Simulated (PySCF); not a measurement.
Acid–base and redox partners of c1ccsc1. Isolated molecules, 0 K electronic values unless said otherwise. One relaxed conformer stands for each flexible species; it need not be the lowest. Strings in code marks are SMILES.

All values below come from PySCF with TPSSh-D3(BJ)/def2-TZVP // B3LYP-D3(BJ)/def2-TZVP. Excitations are Tamm–Dancoff values on a coarser integration grid. The basis has no diffuse functions, so Rydberg states are missing or too high.

| species | HOMO–LUMO gap (eV) | S1 oscillator strength | S1 excitation (TDA) (eV) | adiabatic ionisation energy (no zero-point term) (eV) |
|---|---|---|---|---|
| neutral parent (`c1sccc1`) | 5.46 | ___ | 5.97 | 8.61 |
| proton added at C1 (`C1=CS[CH+]C1` (not the most basic site)) | 3.89 | 0.065 | 4.25 | ___ |
| proton added at C3 (`C1=CSC[CH+]1`) | 4.07 | 0.186 | ___ | 15.46 |
| proton added at S4 (`c1cc[sH+]c1` (not the most basic site)) | 4.61 | 0.034 | 4.80 | ___ |
| H atom removed from C1 (`[c]1ccsc1`) | – | – | – | – |
| H atom removed from C3 (`c1c[c]sc1`) | – | – | – | – |

Question: Some entries are withheld; supply them.

Answer: 
- neutral parent (`c1sccc1`), S1 oscillator strength: 0.067
- proton added at C1 (`C1=CS[CH+]C1` (not the most basic site)), adiabatic ionisation energy (no zero-point term) (eV): 15.13
- proton added at C3 (`C1=CSC[CH+]1`), S1 excitation (TDA) (eV): 4.94
- proton added at S4 (`c1cc[sH+]c1` (not the most basic site)), adiabatic ionisation energy (no zero-point term) (eV): 14.74
